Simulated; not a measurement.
**Molecular dynamics of BH6P**

Input:

```yaml
crystal:
  periodic: [false, false, false]
  atoms:
    - { symbol: B, position_ang: [-0.062982, -0.290561, 0.185857] }
    - { symbol: H, position_ang: [0.101746, 0.500417, 1.145583] }
    - { symbol: H, position_ang: [0.845069, -0.163351, -0.578771] }
    - { symbol: H, position_ang: [-1.229989, -0.192131, -0.070998] }
    - { symbol: P, position_ang: [-0.104519, -2.366478, 0.854565] }
    - { symbol: H, position_ang: [-0.169972, -2.630418, -0.550186] }
    - { symbol: H, position_ang: [1.315053, -2.587368, 0.892016] }
    - { symbol: H, position_ang: [0.202595, -0.692512, 1.364236] }
basis:
  gaussian: { orbitals: def2-mTZVP }
hamiltonian:
  xc: pbe
  dispersion: d4
md:
  timestep: 0.5
  n_steps: 200
  ensemble: nve
  temperature: 100.0
  initial_velocities: maxwell_boltzmann
  seed: 11645
```

Run as:

```bash
$ dft run input.yaml --threads 1 --pin off --max-ram 2048MiB --backend cpu --events-out ev --progress --plain --runs-dir out
```

It starts at the highest image of a converged band. Of that band: The profile has 2 maxima (images 2, 4) with wells between them (image 3): this band takes more than one step, which may be the mechanism or a detour left from its start path. A vibrational analysis at the climbing image gives one clearly imaginary mode, 633i cm⁻¹: a first-order saddle point.

Output, in part (step lines, the closing report, with atoms numbered from 0):

```
md step     0: t =     0.00 fs  T =   100.0 K  F+E_penalty+E_count = -10055.19160019 eV  E_kin = 0.077556 eV  conserved = -10055.11404419 eV  (25 SCF iters)
md step     1: t =     0.50 fs  T =    97.9 K  F+E_penalty+E_count = -10055.18992124 eV  E_kin = 0.075889 eV  conserved = -10055.11403219 eV  (29 SCF iters)
md step     2: t =     1.00 fs  T =    91.7 K  F+E_penalty+E_count = -10055.18510750 eV  E_kin = 0.071120 eV  conserved = -10055.11398720 eV  (28 SCF iters)
md step     3: t =     1.50 fs  T =    82.5 K  F+E_penalty+E_count = -10055.17788913 eV  E_kin = 0.063973 eV  conserved = -10055.11391620 eV  (28 SCF iters)
md step     4: t =     2.00 fs  T =    71.7 K  F+E_penalty+E_count = -10055.16940134 eV  E_kin = 0.055569 eV  conserved = -10055.11383229 eV  (28 SCF iters)
md step     5: t =     2.50 fs  T =    60.9 K  F+E_penalty+E_count = -10055.16097638 eV  E_kin = 0.047224 eV  conserved = -10055.11375230 eV  (28 SCF iters)
md step     6: t =     3.00 fs  T =    51.8 K  F+E_penalty+E_count = -10055.15387910 eV  E_kin = 0.040186 eV  conserved = -10055.11369299 eV  (28 SCF iters)
md step     7: t =     3.50 fs  T =    45.6 K  F+E_penalty+E_count = -10055.14904579 eV  E_kin = 0.035379 eV  conserved = -10055.11366669 eV  (21 SCF iters)
[... lines left out ...]
Total energy: -10055.30094277 eV, -369.5254939190 hartree
Atom 0 at    -0.076184     0.640095    -0.038159 Å, force    -0.300901    -0.295410    -0.300174 eV/Å
Atom 1 at     0.246813     1.050955     1.017858 Å, force     0.210343     0.134793     0.441057 eV/Å
Atom 2 at     0.717635     0.325129    -0.863960 Å, force     0.278635    -0.009299    -0.134577 eV/Å
Atom 3 at    -1.233575     0.612348    -0.331484 Å, force    -0.159203    -0.008090     0.006859 eV/Å
Atom 4 at    -0.096963    -2.713862     0.967282 Å, force    -0.004013     0.581716    -0.250514 eV/Å
Atom 5 at     0.014307    -3.123601    -0.411664 Å, force     0.137406    -0.056863     0.160816 eV/Å
Atom 6 at     1.320115    -2.630618     1.185540 Å, force     0.030883    -0.183740    -0.097523 eV/Å
Atom 7 at    -0.091381    -1.305731     0.544436 Å, force    -0.193151    -0.163108     0.174055 eV/Å
Dipole moment:     0.136485    -0.175506    -0.052153 e Å
```

The steps, from the saved trajectory:

```
time (fs)  T (K)  potential energy less start (eV)  conserved less start (meV/atom)
      0.0    100                             0.000                             0.00
      3.0     52                             0.038                             0.04
      6.0     53                             0.037                             0.02
      9.0     29                             0.056                             0.03
     12.0     31                             0.054                             0.04
     15.0     79                             0.016                             0.01
     18.0     79                             0.017                             0.04
     21.0    111                            -0.008                             0.01
     24.0    105                            -0.004                             0.03
     27.0    117                            -0.013                             0.03
     30.0    139                            -0.030                             0.02
     33.0    166                            -0.051                             0.03
     36.0    204                            -0.080                             0.02
     39.0    216                            -0.090                             0.04
     42.0    281                            -0.140                             0.01
     45.0    279                            -0.139                             0.04
     48.0    299                            -0.154                             0.01
     51.0    282                            -0.141                             0.03
     54.0    289                            -0.147                             0.03
     57.0    315                            -0.167                             0.01
     60.0    313                            -0.165                             0.03
     63.0    324                            -0.174                             0.01
     66.0    298                            -0.154                             0.04
     69.0    322                            -0.172                             0.01
     72.0    300                            -0.155                             0.04
     75.0    326                            -0.175                             0.01
     78.0    292                            -0.149                             0.04
     81.0    288                            -0.146                             0.02
     84.0    272                            -0.133                             0.03
     87.0    277                            -0.137                             0.02
     90.0    277                            -0.137                             0.02
     93.0    262                            -0.125                             0.03
     96.0    251                            -0.117                             0.02
     99.0    234                            -0.103                             0.03
```

The run went to its last step. The conserved energy stayed within 0.048 meV per atom of its start (net change 0.017 meV per atom), so the integration is sound. The kinetic energy rose, since the run started high on the potential surface and went downhill. It ends in pieces (BH3 + H3P), so much of that is their flight and rotation, not heat. A run of 0.1 ps of so small a system gives no equilibrium averages. The orbitals stay closed-shell, which can raise the energy where a bond breaks towards radicals; this wasn't checked here.

Between its relaxed ends the band would form B1–P5, H2–H8 and break B1–H2, P5–H8. These pairs go: B1–P5 2.18 → 3.50 Å, H2–H8 1.22 → 2.43 Å, B1–H2 1.25 → 1.18 Å, P5–H8 1.78 → 1.47 Å. In the last frame they stand as before the step (other bonds may differ from the relaxed reactants and products). Also parted: B1–H8 1.27 → 2.03 Å. It ends as BH3 + H3P. Pairs count as bonded within 1.25 times the sum of covalent radii (0.12 Å more for H–H).

Last frame:

```xyz
8
Properties=species:S:1:pos:R:3
B -0.076 0.640 -0.038
H 0.247 1.051 1.018
H 0.718 0.325 -0.864
H -1.234 0.612 -0.332
P -0.097 -2.714 0.967
H 0.014 -3.124 -0.412
H 1.320 -2.631 1.185
H -0.091 -1.306 0.544
```

Time of the run: 3.9 min on 1 thread of Arm Neoverse V2 (shared host), peak memory 0.097 GiB.
